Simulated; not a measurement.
## Molecular dynamics of F$_{2}$H$_{2}$Si

input.yaml

```yaml
crystal:
  periodic: [false, false, false]
  atoms:
    - { symbol: Si, position_ang: [-0.013245, -0.027256, 0.025418] }
    - { symbol: H, position_ang: [0.102313, 0.028827, 1.464906] }
    - { symbol: F, position_ang: [1.469086, 0.026956, -0.534819] }
    - { symbol: F, position_ang: [-0.713456, 1.294155, -0.541747] }
    - { symbol: H, position_ang: [-0.723224, -1.257208, -0.569976] }
basis:
  gaussian: { orbitals: def2-SVP }
hamiltonian:
  xc: pbe
  dispersion: d4
md:
  timestep: 0.5
  n_steps: 250
  ensemble: nvt_nose_hoover
  temperature: 700.0
  initial_velocities: maxwell_boltzmann
  seed: 770151
  nose_hoover: { tau: 50.0, chain_length: 3 }
```

Command:

```bash
$ dft run input.yaml --threads 1 --pin off --max-ram 2048MiB --backend cpu --events-out ev --progress --plain --runs-dir out
```

It goes on from the last frame of an earlier run, with new velocities.

Output, in part (step lines, the closing report, with atoms numbered from 0):

```
md step     0: t =     0.00 fs  T =   700.0 K  F+E_penalty+E_count = -13330.56983727 eV  E_kin = 0.271446 eV  conserved = -13330.29839127 eV  (21 SCF iters)
[... lines left out ...]
Total energy: -13329.97507108 eV, -489.8675484804 hartree
Atom 0 at    -0.001154    -0.022951     0.027127 Å, force    -3.212530    -1.494206    -1.865514 eV/Å
Atom 1 at     0.190186    -0.077855     1.369927 Å, force    -0.259949     0.209101     3.421543 eV/Å
Atom 2 at     1.414974     0.019091    -0.519388 Å, force     5.022486     0.430446    -1.881002 eV/Å
Atom 3 at    -0.697533     1.306296    -0.554001 Å, force    -0.787344     0.344728     0.087637 eV/Å
Atom 4 at    -0.428203    -1.351056    -0.582485 Å, force    -0.762662     0.509930     0.237337 eV/Å
Dipole moment:    -0.152141    -0.142780     0.218129 e Å
```

The steps, from the saved trajectory:

| time (fs) | T (K) | potential energy less start (eV) | conserved less start (meV/atom) |
| --- | --- | --- | --- |
| 0 | 700 | 0.000 | 0.00 |
| 4 | 393 | 0.120 | 0.08 |
| 8 | 253 | 0.176 | 0.18 |
| 12 | 581 | 0.050 | 0.09 |
| 16 | 637 | 0.033 | 0.11 |
| 20 | 643 | 0.034 | -0.01 |
| 24 | 233 | 0.199 | 0.22 |
| 28 | 423 | 0.128 | 0.08 |
| 32 | 450 | 0.125 | 0.24 |
| 36 | 955 | -0.061 | -0.05 |
| 40 | 516 | 0.123 | 0.20 |
| 44 | 441 | 0.160 | 0.07 |
| 48 | 310 | 0.219 | 0.30 |
| 52 | 934 | -0.007 | 0.03 |
| 56 | 694 | 0.107 | 0.21 |
| 60 | 690 | 0.129 | 0.04 |
| 64 | 225 | 0.321 | 0.28 |
| 68 | 410 | 0.263 | 0.22 |
| 72 | 750 | 0.150 | 0.23 |
| 76 | 1322 | -0.028 | 0.04 |
| 80 | 1012 | 0.135 | 0.13 |
| 84 | 362 | 0.415 | 0.38 |
| 88 | 663 | 0.312 | 0.28 |
| 92 | 1275 | 0.114 | 0.17 |
| 96 | 1582 | 0.038 | 0.01 |
| 100 | 802 | 0.376 | 0.40 |
| 104 | 557 | 0.485 | 0.35 |
| 108 | 520 | 0.514 | 0.37 |
| 112 | 1393 | 0.192 | 0.04 |
| 116 | 1427 | 0.205 | 0.33 |
| 120 | 1254 | 0.286 | 0.32 |
| 124 | 598 | 0.548 | 0.49 |

All steps were run. The conserved energy stayed within 0.65 meV per atom of its start (net change 0.65 meV per atom), so the integration is sound. The mean temperature of the second half is 28 % above the set value. A run of 0.12 ps of so small a system gives no equilibrium averages.

The same pairs are bonded in the first frame and the last. Pairs count as bonded within 1.25 times the sum of covalent radii (0.12 Å more for H–H).

Last frame:

```xyz
5
Properties=species:S:1:pos:R:3
Si -0.001 -0.023 0.027
H 0.190 -0.078 1.370
F 1.415 0.019 -0.519
F -0.698 1.306 -0.554
H -0.428 -1.351 -0.583
```

The run took 4.4 min on 1 thread of Arm Neoverse V1, on a shared host, peak memory 0.091 GiB.
